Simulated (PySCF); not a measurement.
Gas-phase reaction: BH + 4 C3H5 (allyl) ⇌ BH3 + 3 C4H6 (cyclic)

Energies from PySCF, thermal terms from the rigid-rotor harmonic-oscillator model, ideal gas at 1 bar. Table values come from the NASA 1993 polynomials. S°(298 K) at PBE0/def2-TZVP differs from the NASA 1993 table for C3H5 (allyl) (-17 J/mol/K); whether the harmonic model or the table's entry is off was not settled. † marks an energy on the PBE0/def2-TZVP geometry and frequencies. MP2 and CCSD(T) freeze the core. Open shells (unrestricted): C3H5 (allyl) (multiplicity 2); the rest are closed-shell singlets. MP2 isn't extrapolated to the basis-set limit; its ΔH°(298 K) is -689.0 kJ in def2-SVP and -694.4 kJ in def2-TZVPP. CCSD(T) isn't extrapolated to the basis-set limit; its ΔH°(298 K) is -524.0 kJ in def2-SVP and -520.8 kJ in def2-TZVPP. The harmonic model lacks anharmonicity and excited electronic states, which grow with temperature; levels with a mode under 35 cm⁻¹ are left out. The table's entry may be an old estimate for BH, C3H5 (allyl), BH3, C4H6 (cyclic) (not checked at source). Warning, spin contamination: C3H5 (allyl) (CCSD(T)/def2-TZVPP†, MP2/def2-SVP†).

ΔH° and ΔS° at 298 K: table -542 kJ, -296 J/K; BLYP/def2-TZVP† -419 kJ, -229 J/K; CCSD(T)/def2-TZVPP† -521 kJ, -229 J/K; MP2/def2-SVP† -689 kJ, -229 J/K; PBE0/def2-SVP† -566 kJ, -229 J/K; ωB97X-V/def2-TZVP† -560 kJ, -229 J/K.

Task: With the heat capacities included, give log10 K at 500, 1000, 1400, 1600, 2000 K for each.

Result: 
```json
[
 {"T (K)": "500", "table": "40.8", "BLYP/def2-TZVP†": "31.5", "CCSD(T)/def2-TZVPP†": "42.2", "MP2/def2-SVP†": "59.8", "PBE0/def2-SVP†": "46.9", "ωB97X-V/def2-TZVP†": "46.2"},
 {"T (K)": "1000", "table": "11.9", "BLYP/def2-TZVP†": "9.0", "CCSD(T)/def2-TZVPP†": "14.4", "MP2/def2-SVP†": "23.1", "PBE0/def2-SVP†": "16.7", "ωB97X-V/def2-TZVP†": "16.4"},
 {"T (K)": "1400", "table": "3.7", "BLYP/def2-TZVP†": "2.6", "CCSD(T)/def2-TZVPP†": "6.4", "MP2/def2-SVP†": "12.7", "PBE0/def2-SVP†": "8.1", "ωB97X-V/def2-TZVP†": "7.8"},
 {"T (K)": "1600", "table": "1.2", "BLYP/def2-TZVP†": "0.6", "CCSD(T)/def2-TZVPP†": "3.9", "MP2/def2-SVP†": "9.4", "PBE0/def2-SVP†": "5.4", "ωB97X-V/def2-TZVP†": "5.2"},
 {"T (K)": "2000", "table": "-2.4", "BLYP/def2-TZVP†": "-2.2", "CCSD(T)/def2-TZVPP†": "0.5", "MP2/def2-SVP†": "4.8", "PBE0/def2-SVP†": "1.6", "ωB97X-V/def2-TZVP†": "1.5"}
]
```
Ten kJ in ΔG° is worth 1.04 decades in K at 500 K and 0.26 at 2000 K. Holding ΔH° and ΔS° at their 298 K values would give -1.3 (table), -1.0 (BLYP/def2-TZVP†), 1.6 (CCSD(T)/def2-TZVPP†) at 2000 K.
